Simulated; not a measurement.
hcp Zn was calculated with PBEsol (plane waves, PAW).

Settings: plane-wave cutoff 520 eV, 30×30×14 k mesh (along the axes of the cell as run), Fermi–Dirac smearing of a width set by the program, scalar-relativistic PAW data made under PBE.

Computed at the level's own relaxed cell.

Hill averages of the elastic tensor: K = 84.1 GPa, G = 52.2 GPa. Volume 14.223 Å³/atom, mean atomic mass 65.409 u.

Q: Work out the density, the sound velocities of a polycrystal and the elastic Debye temperature, and Pugh's ratio at this level.

A: ρ = 1.66054 × 65.409/14.223 = 7.637 g/cm³. v_l = √[(K + 4G/3)/ρ] = 4.486 km/s and v_t = √(G/ρ) = 2.614 km/s. The mean follows from 3/v_m³ = 1/v_l³ + 2/v_t³: v_m = 2.900 km/s. Θ_D = (ħ/k_B) v_m (6π²/V)^(1/3) = 76.38 K Å s/km × 2.900 × 1.6087 Å⁻¹ = 356 K, counting all atoms of the cell. K/G = 1.61, to be set beside Pugh's rough bound of 1.75 between brittle and ductile metals.
